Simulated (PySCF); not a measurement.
Löwdin shares of the frontier orbitals

N-methylpropionamide, C4H9NO.
Atom-mapped SMILES: `[CH3:1][CH2:2][C:3](=[O:4])[NH:5][CH3:6]` (hydrogens: H7, H8, H9 on C1; H10, H11 on C2; H12 on N5; H13, H14, H15 on C6)

Structure used (PBE0-D3(BJ)/def2-SVP), in Å, numbered top down from 1:
```
atom  x, y, z in Å
C1    -2.3443    0.3840    0.6037
C2    -1.2199   -0.3066   -0.1416
C3     0.1498    0.2264    0.2489
O4     0.3032    1.2053    0.9538
N5     1.2053   -0.4641   -0.2584
C6     2.5588   -0.0582    0.0172
H7    -2.3102    1.4693    0.4354
H8    -3.3245    0.0065    0.2784
H9    -2.2529    0.2258    1.6879
H10   -1.3334   -0.1738   -1.2324
H11   -1.2394   -1.3969    0.0303
H12    1.0358   -1.2735   -0.8380
H13    2.7241    0.9907   -0.2747
H14    3.2530   -0.6969   -0.5441
H15    2.7947   -0.1381    1.0911
```

The calculation used TDDFT B3LYP/def2-SVPD, vertical, gas phase, core orbitals frozen in the response (PySCF 2.14.0, density-fitted response routines).

Kohn–Sham orbitals with the atoms that hold most of them (Löwdin shares over 4%, at most four atoms; ? is withheld):

```csv
orbital,ε (eV),atoms
HOMO-3,-9.93,"C1 33%, H8 14%, C2 13%, O4 11%"
HOMO-2,-9.37,"C2 21%, C1 18%, O4 16%, H10 9%"
HOMO-1,-7.18,"N5 46%, O4 25%, C6 9%, C3 8%"
HOMO,-7.06,?
LUMO,?,?
LUMO+1,0.40,"C3 32%, O4 26%, N5 12%, C2 9%"
LUMO+2,0.89,"C1 19%, C6 11%, H8 10%, H14 10%"
```

Question: Give the leading atoms of the LUMO.

Answer: H12 (bonded to N) 18%; C6 (bonded to N and 3 H) 15%; C2 (bonded to 2 C and 2 H) 12%; C3 (bonded to C, N and O) 10%. By element: carbon 37% or more, hydrogen 18% or more.

Question: Give the leading atoms of the HOMO.

Answer: O4 (bonded to C) 68%; C3 (bonded to C, N and O) 10%; C2 (bonded to 2 C and 2 H) 9%; N5 (bonded to 2 C and H) 7%. By element: oxygen 68%, carbon 19% or more, nitrogen 7%.

Question: What is the LUMO energy, and the HOMO–LUMO gap?

Answer: ε(LUMO) = 0.14 eV; the gap is 7.20 eV (0.2644 hartree).

Question: How does S1 compare with the orbital gap of 7.20 eV?

Answer: S1 is at 5.69 eV (f = 0.0008), 1.50 eV below the gap, made of HOMO→LUMO+1 (95%). Its leading pair isn't HOMO and LUMO; the energies of that pair differ by 7.47 eV. 

Question: One configuration dominates each of S1, S2 and S3. Which, and how do the shares of the two leading atoms of either orbital change from the occupied to the empty one?

Answer: 
- S1 (5.69 eV, f 0.0008), HOMO→LUMO+1 (95%): O4 68% → 26%, C3 10% → 32%; low, almost dark, from the terminal oxygen into the C=O bond, the pattern of n→π*
- S2 (6.27 eV, f 0.0005), HOMO-1→LUMO (85%): N5 46% → at most 10%, O4 25% → at most 10%, H12 at most 8% → 18%, C6 9% → 15%
- S3 (6.34 eV, f 0.0064), HOMO→LUMO (85%): O4 68% → at most 10%, C3 10% → 10%, H12 at most 7% → 18%, C6 at most 7% → 15%

One conformer stands for the species.

Run time: the TDDFT B3LYP/def2-SVPD run behind this (15 atoms in its input) took 98 s (wall time) on one thread of Intel Xeon Platinum 8488C, with a peak memory of 0.88 GiB. The host was shared, so the time is rough.
